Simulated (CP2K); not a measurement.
# IPEA1-xTB run of CH6BS− (SMILES [BH3-]SC)

Aim: the vertical ionisation energy of CH6BS− at IPEA1-xTB, from 2 runs. 

The results are computed with CP2K 2026.2.

1 further run of the same task is left out (set aside as unsound or not needed).

## Step 1: The structure to begin with

CH6BS− has 9 atoms, charge -1, and is taken as a singlet. SMILES: `[BH3-]SC`. The shape is that of a GFN2-xTB optimisation.

Bond lengths: B1–S2 1.951 Å, S2–C3 1.818 Å, B1–H4 1.212 Å, B1–H5 1.204 Å, B1–H6 1.211 Å, C3–H7 1.090 Å, C3–H8 1.089 Å, C3–H9 1.088 Å. Some angles: B1–S2–C3 97.7°, S2–B1–H4 106.9°, S2–B1–H5 106.7°, S2–B1–H6 107.0°, S2–C3–H7 109.2°, S2–C3–H8 109.3°, S2–C3–H9 109.0°, H4–B1–H5 112.0°, H4–B1–H6 111.7°, H5–B1–H6 112.1°.

## Step 2: Energy and gradient at IPEA1-xTB

Contents of molecule.pdb:

```
HETATM    1 B    MOL A   1      -0.619   0.654  -1.106  1.00  0.00           B
HETATM    2 S    MOL A   1       1.109   0.563  -0.204  1.00  0.00           S
HETATM    3 C    MOL A   1       0.646  -0.630   1.088  1.00  0.00           C
HETATM    4 H    MOL A   1      -0.879  -0.467  -1.485  1.00  0.00           H
HETATM    5 H    MOL A   1      -0.491   1.422  -2.024  1.00  0.00           H
HETATM    6 H    MOL A   1      -1.423   1.049  -0.291  1.00  0.00           H
HETATM    7 H    MOL A   1      -0.178  -0.222   1.673  1.00  0.00           H
HETATM    8 H    MOL A   1       0.328  -1.561   0.620  1.00  0.00           H
HETATM    9 H    MOL A   1       1.507  -0.809   1.729  1.00  0.00           H
END
```

Contents of mol.inp:

```
&FORCE_EVAL
  METHOD QS
  &DFT
    CHARGE -1
    &QS
      METHOD XTB
      EPS_DEFAULT 1.0E-10
      &XTB
        GFN_TYPE TBLITE
        &TBLITE
          METHOD IPEA1
        &END TBLITE
        CHECK_ATOMIC_CHARGES F
      &END XTB
    &END QS
    &POISSON
      PERIODIC NONE
      POISSON_SOLVER ANALYTIC
    &END POISSON
    &SCF
      SCF_GUESS ATOMIC
      EPS_SCF 1.0E-07
      MAX_SCF 150
      ADDED_MOS 8
      &DIAGONALIZATION
        ALGORITHM STANDARD
      &END DIAGONALIZATION
      &MIXING
        METHOD DIRECT_P_MIXING
        ALPHA 0.4
      &END MIXING
      &SMEAR ON
        METHOD FERMI_DIRAC
        ELECTRONIC_TEMPERATURE [K] 300
      &END SMEAR
    &END SCF
    # extra output
    &PRINT
      &MOMENTS
        PERIODIC F
        REFERENCE COM
        MAX_MOMENT 1
      &END MOMENTS
      &MO ON
        ENERGIES T
        OCCUPATION_NUMBERS T
        NDIGITS 6
        &EACH
          QS_SCF 0
        &END EACH
        ADD_LAST NUMERIC
      &END MO
      &HIRSHFELD OFF
      &END HIRSHFELD
    &END PRINT
  &END DFT
  # structure
  &SUBSYS
    # box in angstrom
    &CELL
      ABC 18.9 19 19.8
      PERIODIC NONE
    &END CELL
    &TOPOLOGY
      COORD_FILE_NAME molecule.pdb
      COORD_FILE_FORMAT PDB
      CONN_FILE_FORMAT OFF
      &CENTER_COORDINATES
      &END CENTER_COORDINATES
    &END TOPOLOGY
  &END SUBSYS
  &PRINT
    &FORCES ON
    &END FORCES
  &END PRINT
&END FORCE_EVAL

&GLOBAL
  PROJECT_NAME mol
  RUN_TYPE ENERGY_FORCE
  PRINT_LEVEL MEDIUM
&END GLOBAL
```

Run with:

```console
$ OMP_NUM_THREADS=1 cp2k.psmp -i mol.inp -o mol.out
```

Output:

```text
CP2K| version string:                                       CP2K version 2026.2
 CP2K| Input file name                                                   mol.inp

 GLOBAL| Basis set file name                                           BASIS_SET
 GLOBAL| Potential file name                                           POTENTIAL
 GLOBAL| Coordinate file name                                       molecule.pdb
 GLOBAL| Method name                                                        CP2K
 GLOBAL| Project name                                                        mol
 GLOBAL| Run type                                                   ENERGY_FORCE
 GLOBAL| FFT library                                                       FFTW3
 GLOBAL| Diagonalization library                                       ScaLAPACK
 GLOBAL| Global print level                                               MEDIUM
 GLOBAL| Total number of message passing processes                             1
 GLOBAL| Number of threads for this process                                    1
 GLOBAL| CPU model name                          AMD EPYC 9R45 96-Core Processor

 CELL| Volume [angstrom^3]:                                          7110.180000
 CELL| Vector a [angstrom]:      18.900     0.000     0.000   |a| =    18.900000
 CELL| Vector b [angstrom]:       0.000    19.000     0.000   |b| =    19.000000
 CELL| Vector c [angstrom]:       0.000     0.000    19.800   |c| =    19.800000
 CELL| Angle (b,c), alpha [degree]:                                    90.000000
 CELL| Angle (a,c), beta  [degree]:                                    90.000000
 CELL| Angle (a,b), gamma [degree]:                                    90.000000
 CELL| Numerically orthorhombic:                                             YES
 CELL| Periodicity                                                          NONE

                  #####   #####        #     #   #     #       #
                 #     # #     #      #    ##### #     #   # #####  ####
                 #     # #           #       #   ###   #       #   #    #
                 #     #  #####     #        #   #  #  #   #   #   ######
                 #   # #       #   #         #   #   # #   #   #   #
                 #    #  #     #  #          #   #  #  # # #   #    #   #
                  #### #  #####  #           #   ###   ##  #   #     ###

                                   IPEA1-xTB
                                 Version 0.0

 xTB| Parameter file                                             xTB1_parameters
 xTB| Basis expansion STO-NG                                                   6
 xTB| Basis expansion STO-NG for Hydrogen                                      4
 xTB| Repulsive pair potential accuracy                               0.1000E-09
 xTB| Repulsive enhancement factor                                      0.000000
 xTB| Halogen interaction potential                                            T
 xTB| Halogen interaction potential cutoff radius                         20.000
 xTB| Nonbonded interactions                                                   F
 xTB| vdW potential type:                                              DFTD3(BJ)
 xTB| D3 Dispersion: Parameter                                         dftd3.dat
 xTB| Huckel constants ks kp kd                        1.850     2.250     2.000
 xTB| Huckel constants ksp k2sh                                  2.080     2.850
 xTB| Mataga-Nishimoto exponent                                            2.000
 xTB| Repulsion potential exponent                                         1.500
 xTB| Coordination number scaling kcn(s) kcn(p) kc     0.006    -0.003    -0.005
 xTB| Electronegativity scaling                                           -0.007
 xTB| Halogen potential scaling kxr kx2                          1.300     0.440
 xTB| SCC mixer:                                                       AUTO
 xTB| tblite accuracy:                                                 1.000E+00
 xTB| tblite SCC mixer damping:                                            0.400
 xTB| tblite SCC mixer iterations:                                           250
 xTB| tblite SCC mixer memory:                                               250
 xTB| tblite SCC mixer solver:                                         GVD
 xTB| tblite SCC mixer omega0:                                         1.000E-02
 xTB| tblite SCC mixer min weight:                                     1.000E+00
 xTB| tblite SCC mixer max weight:                                     1.000E+05
 xTB| tblite SCC mixer weight factor:                                  1.000E-02

 ATOMIC KIND INFORMATION

  1. Atomic kind: B                                     Number of atoms:       1

     Orbital Basis Set                                                 B _STO-9G

       Number of orbital shell sets:                                           3
       Number of orbital shells:                                               3
       Number of primitive Cartesian functions:                               21
       Number of Cartesian basis functions:                                    5
       Number of spherical basis functions:                                    5
       Norm type:                                                              3

     AE Potential information for                                          Boron
       Gaussian exponent of the core charge distribution:               2.974420
       Electronic configuration (s p d ...):                       2   1   0   0

  2. Atomic kind: S                                     Number of atoms:       1

[... 93 lines left out ...]
 PW_GRID| spherical cutoff:                                                   NO
 PW_GRID|   Bounds   1             -9       8                Points:          18
 PW_GRID|   Bounds   2             -9       8                Points:          18
 PW_GRID|   Bounds   3             -9       8                Points:          18
 PW_GRID| Volume element (a.u.^3)   8.227         Volume (a.u.^3)     47981.8736
 PW_GRID| Grid span                                                    FULLSPACE

 POISSON| Solver                                                        ANALYTIC
 POISSON| Periodicity                                                       NONE

 Extrapolation method: initial_guess

 Number of electrons:                                                         20
 Number of occupied orbitals:                                                 10
 Number of molecular orbitals:                                                31

 Number of orbital functions:                                                 31
 Number of independent orbital functions:                                     31

 SCF WAVEFUNCTION OPTIMIZATION

  Step     Update method      Time    Convergence         Total energy    Change
  ------------------------------------------------------------------------------
     1 TBLite/Diag 0.40E+00    0.0     0.13278819       -11.4619237479 -1.15E+01
     2 TBLite/Diag 0.40E+00    0.0     0.05565177       -11.4694081032 -7.48E-03
     3 TBLite/Diag 0.40E+00    0.0     0.02400490       -11.4702502651 -8.42E-04
     4 TBLite/Diag 0.40E+00    0.0     0.01154975       -11.4706272052 -3.77E-04
     5 TBLite/Diag 0.40E+00    0.0     0.00144714       -11.4706393247 -1.21E-05
     6 TBLite/Diag 0.40E+00    0.0     0.00040250       -11.4706397359 -4.11E-07
     7 TBLite/Diag 0.40E+00    0.0     0.00011630       -11.4706397389 -2.99E-09
     8 TBLite/Diag 0.40E+00    0.0     0.00005675       -11.4706397475 -8.61E-09
     9 TBLite/Diag 0.40E+00    0.0     0.00000815       -11.4706397477 -1.71E-10
    10 TBLite/Diag 0.40E+00    0.0     0.00000061       -11.4706397477 -4.39E-13
    11 TBLite/Diag 0.40E+00    0.0     0.00000010       -11.4706397477 -3.20E-14

  *** SCF run converged in    11 steps ***

  Core Hamiltonian energy:                                    -11.70054637106210
  Repulsive potential energy:                                   0.14070409920870
  Electrostatic energy:                                         0.09159871206283
  Self-consistent dispersion energy:                            0.00000000000000
  Non-self consistent dispersion energy:                       -0.00239618790295
  Correction for halogen bonding:                               0.00000000000000
  Electronic entropic energy:                                  -0.00000000000000
  Fermi energy:                                                -0.11025128896160

  Total energy:                                               -11.47063974769352
  Total energy (extrapolated to T->0):                        -11.47063974769352

 MULLIKEN POPULATION ANALYSIS

  # Atom   Element   Kind        Atomic population                    Net charge
       1     B          1                 3.252052                     -0.252052
       2     S          2                 6.358742                     -0.358742
       3     C          3                 4.030105                     -0.030105
[... 5 lines of this table left out ...]
       9     H          4                 1.003662                     -0.003662
 # Total charge                          20.000000                     -1.000000

 TB_DIPOLE| Dipole type                                             non-periodic
 TB_DIPOLE| Ref. Point [Bohr]      18.87892795      18.60981721      18.82554677
 TB_DIPOLE| Moment [a.u.]           1.24493756      -0.60187122       1.32649616
 TB_DIPOLE| Moment [Debye]          3.16431534      -1.52980390       3.37161662
 TB_DIPOLE| Derivative [a.u.]       0.00000000       0.00000000       0.00000000

 MO| EIGENVALUES AND OCCUPATION NUMBERS
 MO|
 MO|  Index      Eigenvalue [a.u.]        Eigenvalue [eV]             Occupation
 MO|      1              -0.734609             -19.989739               2.000000
 MO|      2              -0.611937             -16.651646               2.000000
 MO|      3              -0.463267             -12.606126               2.000000
[... 27 lines of this table left out ...]
 MO|     31               9.724808             264.625496               0.000000
 MO| Sum:                                                              20.000000
 MO| E(Fermi):           -0.110251 a.u.         -3.000090 eV
 MO| Band gap:            0.149615 a.u.          4.071226 eV

 ENERGY| Total FORCE_EVAL ( QS ) energy [hartree]            -11.470639747693520

 FORCES| Atomic forces [hartree/bohr]
 FORCES|   Atom     x               y               z               |f|
 FORCES|      1  2.52178801E-03 -1.23605565E-03  2.16637092E-03   3.54688755E-03
 FORCES|      2 -5.02643803E-03 -2.32884060E-03  6.36523182E-04   5.57617607E-03
 FORCES|      3  1.07047774E-04  1.55420419E-03 -1.44883499E-03   2.12747097E-03
[... 6 lines of this table left out ...]
 FORCES| Sum    -1.27719016E-16 -1.51246203E-16 -1.59811400E-16
 FORCES| Total atomic force                                       2.54415496E-16

 MEMORY| Estimated peak process memory [MiB]                                 193

 -------------------------------------------------------------------------------
 ----                             MULTIGRID INFO                            ----
 -------------------------------------------------------------------------------
 total grid count     :          4830              cutoff [a.u.]            1.00

 -------------------------------------------------------------------------------
 -                                                                             -
 -                                T I M I N G                                  -
 -                                                                             -
 -------------------------------------------------------------------------------
 SUBROUTINE                       CALLS  ASD         SELF TIME        TOTAL TIME
                                MAXIMUM       AVERAGE  MAXIMUM  AVERAGE  MAXIMUM
 CP2K                                 1  1.0    0.004    0.004    0.035    0.035
 qs_forces                            1  2.0    0.000    0.000    0.021    0.021
 qs_energies                          1  3.0    0.000    0.000    0.018    0.018
 scf_env_do_scf                       1  4.0    0.000    0.000    0.014    0.014
 scf_env_do_scf_inner_loop           11  5.0    0.001    0.001    0.014    0.014
 qs_scf_new_mos                      11  6.0    0.000    0.000    0.012    0.012
 qs_init_subsys                       1  2.0    0.002    0.002    0.008    0.008
 cp_dbcsr_plus_fm_fm_t               13  7.8    0.000    0.000    0.007    0.007
 calculate_dm_sparse                 12  7.0    0.000    0.000    0.007    0.007
 dbcsr_multiply_generic              13  8.8    0.000    0.000    0.005    0.005
 qs_env_setup                         1  3.0    0.000    0.000    0.004    0.004
 qs_env_rebuild_pw_env                3  3.7    0.000    0.000    0.004    0.004
 pw_env_rebuild                       1  5.0    0.000    0.000    0.004    0.004
 compute_max_radius                   1  6.0    0.003    0.003    0.003    0.003
 make_m2s                            26  9.8    0.000    0.000    0.003    0.003
 -------------------------------------------------------------------------------

 -------------------------------------------------------------------------------
```

Wall time 0.9 s (1 thread of AMD EPYC 9R45 (Zen 5), shared host); peak memory 0.19 GiB.

(Continued in part 2 of 2.)
